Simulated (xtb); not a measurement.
# C3H5FNO (SMILES NC(=O)C[CH]F) at GFN1-xTB

Aim: the energy change on altering one bond length of C3H5FNO at GFN1-xTB, from 2 runs. 

Program for the calculation: xtb 6.7.1.

17 further runs of the same task are left out: 17 set aside as unsound or not needed.

## (1) The system as given

The species is C3H5FNO (11 atoms), meant as a doublet with charge 0. As SMILES, `NC(=O)C[CH]F`. Geometry: relaxed at GFN2-xTB. This is one conformer, not always the lowest.

Bond lengths: N1–C2 1.346 Å, C2–O3 1.205 Å, C2–C4 1.553 Å, C4–C5 1.465 Å, C5–F6 1.357 Å, N1–H7 1.006 Å, N1–H8 1.007 Å, C4–H9 1.092 Å, C4–H10 1.088 Å, C5–H11 1.076 Å. Some angles: N1–C2–O3 124.4°, N1–C2–C4 113.1°, O3–C2–C4 122.4°, C2–C4–C5 109.7°, C4–C5–F6 116.5°, C2–N1–H7 121.6°, C2–N1–H8 118.7°, C2–C4–H9 108.0°, C2–C4–H10 107.8°, C5–C4–H9 110.9°.

## (2) Energy and gradient at GFN1-xTB

Input file in.coord:

```
$coord angs
     0.6352900    -1.2019700    -0.7854800  N
     0.9866500    -0.0537000    -0.1773100  C
     1.9831700     0.5741200    -0.4307400  O
    -0.0369200     0.4059900     0.8961800  C
    -1.2567700     0.8872100     0.2422800  C
    -2.0666800    -0.0576700    -0.2978900  F
    -0.2638500    -1.6255600    -0.6319500  H
     1.1866200    -1.5263600    -1.5632900  H
    -0.2519700    -0.4465200     1.5440100  H
     0.4197800     1.2113600     1.4681200  H
    -1.3353100     1.8331200    -0.2639200  H
$end
```

On the command line:

```bash
$ xtb in.coord -c 0 -u 1 --gfn 1 --grad --json > xtb.out 2> xtb.err
```

Log:

```text
* xtb version 6.7.1
[...]
          :  # basis functions                  34          :
[...]
          :  # electrons                        35          :
[...]
          :  Hamiltonian                  GFN1-xTB          :
[...]
          :  net charge                          0          :
          :  unpaired electrons                  1          :
[...]
   *** convergence criteria satisfied after 10 iterations ***
[...]
         ::                     SUMMARY                     ::
         :::::::::::::::::::::::::::::::::::::::::::::::::::::
         :: total energy             -22.022398218108 Eh    ::
         :: gradient norm              0.016003889722 Eh/a0 ::
         :: HOMO-LUMO gap              2.969664792620 eV    ::
         ::.................................................::
         :: SCC energy               -22.210226629378 Eh    ::
         :: -> electrostatic           0.081548787368 Eh    ::
         :: repulsion energy           0.191268763681 Eh    ::
         :: dispersion energy         -0.003440352411 Eh    ::
         :: halogen bond corr.         0.000000000000 Eh    ::
         :: add. restraining           0.000000000000 Eh    ::
         :: total charge               0.000000000000 e     ::
         :::::::::::::::::::::::::::::::::::::::::::::::::::::
[...]
        18        1.0000           -0.3560561              -9.6888 (HOMO)
        19                         -0.2469230              -6.7191 (LUMO)
[...]
     #   Z sym  total        # sym  WBO       # sym  WBO       # sym  WBO
 ---------------------------------------------------------------------------
     1   7 N    3.264 --     2 C    1.244     7 H    0.916     8 H    0.909
                             3 O    0.161
     2   6 C    3.892 --     3 O    1.673     1 N    1.244     4 C    0.884
     3   8 O    1.980 --     2 C    1.673     1 N    0.161
     4   6 C    3.995 --     5 C    1.086    10 H    0.967     9 H    0.960
                             2 C    0.884
     5   6 C    3.239 --     4 C    1.086     6 F    1.016    11 H    0.976
     6   9 F    1.106 --     5 C    1.016
     7   1 H    0.953 --     1 N    0.916
     8   1 H    0.944 --     1 N    0.909
     9   1 H    1.005 --     4 C    0.960
    10   1 H    1.009 --     4 C    0.967
    11   1 H    1.010 --     5 C    0.976
[...]
          | TOTAL ENERGY              -22.022398218108 Eh   |
          | GRADIENT NORM               0.016003889722 Eh/α |
          | HOMO-LUMO GAP               2.969664792620 eV   |
           -------------------------------------------------
[...]
```

Standard error:

```text
normal termination of xtb
```

It took 0.048 s on 1 thread of Intel Xeon Platinum 8375C at 2.90GHz (Ice Lake), shared host.

## (3) The distorted shape, same level

Input file xtb.inp:

```
$chrg 0
$spin 1
$end
```

Input file in.coord:

```
$coord angs
     0.7701910    -1.1384170    -0.8085150  N
     1.1215510     0.0098530    -0.2003450  C
     2.1180710     0.6376730    -0.4537750  O
     0.0979810     0.4695430     0.8731450  C
    -1.1218690     0.9507630     0.2192450  C
    -1.9317790     0.0058830    -0.3209250  F
    -0.2638500    -1.6255600    -0.6319500  H
     1.3215210    -1.4628070    -1.5863250  H
    -0.1170690    -0.3829670     1.5209750  H
     0.5546810     1.2749130     1.4450850  H
    -1.2004090     1.8966730    -0.2869550  H
$end
```

On the command line:

```bash
$ xtb --grad --gfn 1 --input xtb.inp -- in.coord > xtb.out 2> xtb.err
```

Log:

```text
* xtb version 6.7.1
[...]
          :  # basis functions                  34          :
[...]
          :  # electrons                        35          :
[...]
          :  Hamiltonian                  GFN1-xTB          :
[...]
          :  net charge                          0          :
          :  unpaired electrons                  1          :
[...]
   *** convergence criteria satisfied after 10 iterations ***
[...]
         ::                     SUMMARY                     ::
         :::::::::::::::::::::::::::::::::::::::::::::::::::::
         :: total energy             -22.008620611852 Eh    ::
         :: gradient norm              0.111997861794 Eh/a0 ::
         :: HOMO-LUMO gap              2.990671389214 eV    ::
         ::.................................................::
         :: SCC energy               -22.182222817392 Eh    ::
         :: -> electrostatic           0.082019804205 Eh    ::
         :: repulsion energy           0.177040218238 Eh    ::
         :: dispersion energy         -0.003438012698 Eh    ::
         :: halogen bond corr.         0.000000000000 Eh    ::
         :: add. restraining           0.000000000000 Eh    ::
         :: total charge               0.000000000000 e     ::
         :::::::::::::::::::::::::::::::::::::::::::::::::::::
[...]
        18        1.0000           -0.3556249              -9.6770 (HOMO)
        19                         -0.2457197              -6.6864 (LUMO)
[...]
     #   Z sym  total        # sym  WBO       # sym  WBO       # sym  WBO
 ---------------------------------------------------------------------------
     1   7 N    3.257 --     2 C    1.246     7 H    0.908     8 H    0.905
                             3 O    0.161
     2   6 C    3.893 --     3 O    1.669     1 N    1.246     4 C    0.883
     3   8 O    1.980 --     2 C    1.669     1 N    0.161
     4   6 C    3.995 --     5 C    1.087    10 H    0.967     9 H    0.959
                             2 C    0.883
     5   6 C    3.238 --     4 C    1.087     6 F    1.014    11 H    0.976
     6   9 F    1.107 --     5 C    1.014
     7   1 H    0.958 --     1 N    0.908
     8   1 H    0.945 --     1 N    0.905
     9   1 H    1.006 --     4 C    0.959
    10   1 H    1.009 --     4 C    0.967
    11   1 H    1.010 --     5 C    0.976
[...]
          | TOTAL ENERGY              -22.008620611852 Eh   |
          | GRADIENT NORM               0.111997861794 Eh/α |
          | HOMO-LUMO GAP               2.990671389214 eV   |
           -------------------------------------------------
[...]
```

Standard error:

```text
normal termination of xtb
```

Wall time 0.053 s (1 thread of Intel Xeon Platinum 8375C at 2.90GHz (Ice Lake), shared host).

## (4) Results

Level: GFN1-xTB.

```
                                                         quantity         value
                                        first shape: total energy  -22.02240 Eh
                                       first shape: dipole moment        3.12 D
                         first shape: HOMO energy (partly filled)      -9.69 eV
                                         first shape: LUMO energy      -6.72 eV
                                   first shape: dispersion energy  -9.03 kJ/mol
                            first shape: largest force on an atom    0.503 eV/Å
                                    distorted shape: total energy  -22.00862 Eh
                                   distorted shape: dipole moment        3.19 D
                     distorted shape: HOMO energy (partly filled)      -9.68 eV
                                     distorted shape: LUMO energy      -6.69 eV
                               distorted shape: dispersion energy  -9.03 kJ/mol
                        distorted shape: largest force on an atom    4.162 eV/Å
energy change with the N1–H7 bond stretched from 1.006 to 1.157 Å      0.375 eV
```

**Reading.** With the N1–H7 bond stretched from 1.006 to 1.157 Å the energy rises by 0.37 eV (36.2 kJ/mol). The first shape isn't relaxed at this level, so the change isn't measured from a minimum. The largest force (first shape) is 0.50 eV/Å: the shape isn't a stationary point for this species at this level. Mulliken charges (distorted shape) run from -0.53 on O3 to +0.49 on C2.
